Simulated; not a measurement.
Born–Oppenheimer molecular dynamics of Al2H4 (6 atoms, charge 0, multiplicity 1). It starts at the highest image of a converged band. Of that band: The profile has 2 maxima (images 2, 5) with wells between them (image 3): this band takes more than one step, which may be the mechanism or a detour left from its start path. A vibrational analysis at the climbing image gives one clearly imaginary mode, 358i cm⁻¹: a first-order saddle point.

All numbers below come from RKS PBE-D4/def2-SVP.

```json
{"ensemble": "NVE (velocity Verlet)", "time step": "0.5 fs", "steps asked": "200", "starting velocities drawn for": "300 K", "seed": "11407"}
```

First frame:

```xyz
6
Properties=species:S:1:pos:R:3
Al -0.560 -0.842 -0.654
Al 0.586 1.200 0.057
H -2.107 -0.998 -0.256
H 0.359 -2.132 -0.921
H 0.439 0.129 1.353
H 1.325 2.579 0.374
```

What does the run give?

All steps were run.

```json
{
  "steps done": "200",
  "time covered": "100 fs",
  "mean temperature over the second half": "382 K",
  "spread of the potential energy over the second half": "7.6 meV per atom",
  "mean potential energy of the second half above the start": "-7.1 meV per atom"
}
```

The conserved energy stayed within 0.042 meV per atom of its start (net change -0.012 meV per atom), so the integration is sound. A run of 0.1 ps of so small a system gives no equilibrium averages. The orbitals stay closed-shell, which can raise the energy where a bond breaks towards radicals; this wasn't checked here.

What happens to the structure?

The step under study would form Al1–H5 and break Al2–H5. These pairs go: Al1–H5 2.44 → 1.72 Å, Al2–H5 1.69 → 2.10 Å. In the last frame they stand as after the step (other bonds may differ from the relaxed reactants and products). These pairs come and go: their bonding changes 4 times, last at 78 of 100 fs, so the outcome isn't settled. It ends as one piece, Al2H4. Pairs count as bonded within 1.25 times the sum of covalent radii (0.12 Å more for H–H). Another seed would give other details.

How do temperature and energy run in time?


```tsv
time (fs)	T (K)	potential energy less start (eV)	conserved less start (meV/atom)
0.0	300	0.000	0.00
5.0	202	0.051	0.03
10.0	131	0.088	0.02
15.0	66	0.121	0.03
20.0	110	0.098	0.02
25.0	149	0.078	0.01
30.0	132	0.087	0.02
35.0	167	0.069	0.01
40.0	214	0.045	0.03
45.0	333	-0.017	0.00
50.0	298	0.001	0.02
55.0	226	0.038	0.02
60.0	245	0.028	0.03
65.0	405	-0.054	0.00
70.0	444	-0.074	0.01
75.0	468	-0.087	0.02
80.0	507	-0.107	-0.01
85.0	364	-0.033	0.04
90.0	459	-0.082	-0.01
95.0	348	-0.025	0.03
100.0	428	-0.066	-0.01
```

Time of the run: 5.7 min on 1 thread of Arm Neoverse N1, on a shared host, peak memory 0.095 GiB.
